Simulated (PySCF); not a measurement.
Ground-state electric properties of a mixed set of molecules.

All values: wB97X-D/def2-SVPD (PySCF) at GFN2-xTB geometries, gas phase, one conformer each. Core orbitals are frozen in the response; Δα² is half the sum of the squared differences of the principal polarisabilities. Dipoles and anisotropies that the point group forbids are given as zero.

Question: Rank by polarisability anisotropy Δα, highest first.
A. DPP (`O=C1NC=C2C(=O)NC=C12`)
B. `C#C/C=C(/F)C#CC(F)F`
C. `[CH:1]#[C:2][CH2:3][P@@:4]([CH3:5])(=[O:6])[OH:7]` with C2–C3–P4–C5 53°, C3–P4–O7–H -120°
D. `[CH3:1][P:2]([CH3:3])[CH2:4][P:5]=[C:6]=[O:7]` with C1–P2–C4–P5 54°, P2–C4–P5–C6 -91°
E. `[CH3:1][P:2]([C:3]#[C:4][PH2:5])[CH2:6][OH:7]` with C1–P2–C6–O7 73°, P2–C6–O7–H 66°

Answer: A (11.95 Å³), E (9.91 Å³), B (8.64 Å³), D (5.18 Å³), C (3.74 Å³).

Question: Rank by HOMO–LUMO gap, highest first.
A. `O=C1NC=C2C(=O)NC=C12`
B. `CP(C#CP)CO`
C. `CP(C)CP=C=O`
D. `C#CC[P@@](C)(=O)O`
E. `C#C/C=C(/F)C#CC(F)F`

Answer: D (11.49 eV), B (9.95 eV), E (8.44 eV), C (8.10 eV), A (7.07 eV).

All values together:

```csv
SMILES,formula,μ (D),HOMO (eV),LUMO (eV),α (Å³),Δα (Å³),electrons,α per electron (Å³)
C#C/C=C(/F)C#CC(F)F,C7H3F3,0.92,-9.05,-0.61,13.27,8.64,72,0.184
C#CC[P@@](C)(=O)O,C4H7O2P,2.49,-9.56,1.93,10.98,3.74,62,0.177
CP(C#CP)CO,C4H8OP2,0.82,-8.63,1.33,16.19,9.91,70,0.231
CP(C)CP=C=O,C4H8OP2,1.18,-8.27,-0.17,15.21,5.18,70,0.217
O=C1NC=C2C(=O)NC=C12,C6H4N2O2,0.00,-8.02,-0.95,13.95,11.95,70,0.199
```

Conformers: `[CH:1]#[C:2][CH2:3][P@@:4]([CH3:5])(=[O:6])[OH:7]` with C2–C3–P4–C5 53°, C3–P4–O7–H -120°; `[CH3:1][P:2]([C:3]#[C:4][PH2:5])[CH2:6][OH:7]` with C1–P2–C6–O7 73°, P2–C6–O7–H 66°; `[CH3:1][P:2]([CH3:3])[CH2:4][P:5]=[C:6]=[O:7]` with C1–P2–C4–P5 54°, P2–C4–P5–C6 -91°.

Time and hardware: 5 timed runs behind this (TDDFT wB97X-D/def2-SVPD; inputs of 13 to 15 atoms) needed 35 s to 1.8 min of wall time each (median 49 s), on one thread of various Arm Neoverse and Intel Xeon processors (where recorded). Some hosts were shared with other jobs.
